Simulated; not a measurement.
SnS (Pnma, No. 62) was calculated with r²SCAN (PAW).

Numerical settings: plane-wave cutoff 560 eV, 8×8×4 k mesh (along the axes of the cell as run), Fermi–Dirac smearing 0.01 eV, scalar-relativistic PAW data made under PBE.

The cell is scaled about its equilibrium volume:

Shape and atoms are relaxed at each volume.

```json
[
 {"V (Å³/atom)": "24.518", "P (GPa)": "1.11", "direct gap at Γ (eV)": "1.747"},
 {"V (Å³/atom)": "25.029", "P (GPa)": "0.50", "direct gap at Γ (eV)": "1.762"},
 {"V (Å³/atom)": "25.540", "P (GPa)": "0.01", "direct gap at Γ (eV)": "1.774"},
 {"V (Å³/atom)": "26.051", "P (GPa)": "-0.41", "direct gap at Γ (eV)": "1.764"},
 {"V (Å³/atom)": "26.561", "P (GPa)": "-0.73", "direct gap at Γ (eV)": "1.765"}
]
```

The fundamental gap (1.17 eV at the equilibrium volume, with added k points) lies elsewhere than Γ–Γ. The gap at Γ hardly changes over this range, and its small ups and downs, the peak at equilibrium among them, can come from the tolerance of the relaxations.

Note: the relaxation could not lower the start's symmetry, so the cell can be a saddle point above a distorted one; the volume lies 6 % above that of the published cell.

Spin–orbit coupling is not included.

The program is an electronic-structure code.
